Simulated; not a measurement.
Results of r²SCAN (PAW) for zinc-blende AlP.

The same calculation (at the measured cell, 20.380 Å³/atom) with different numerical settings:

```
run    k mesh  gap on the mesh (eV)  total energy (eV/atom)      rough time
---  --------  --------------------  ----------------------  --------------
1       4×4×4                 1.890               -650.4899  under 3 core-s
2       6×6×6                 1.909               -650.5298  under 3 core-s
3       8×8×8                 1.912               -650.5330  under 3 core-s
4    12×12×12                 1.912               -650.5334        4 core-s
5    16×16×16                 1.912               -650.5334       10 core-s
6    20×20×20                 1.912               -650.5334       20 core-s
```

In the column total energy (eV/atom) the first row differs from the last by +0.0435 and the next to last by 0.0000.

The last row is no converged limit: other settings stay fixed.
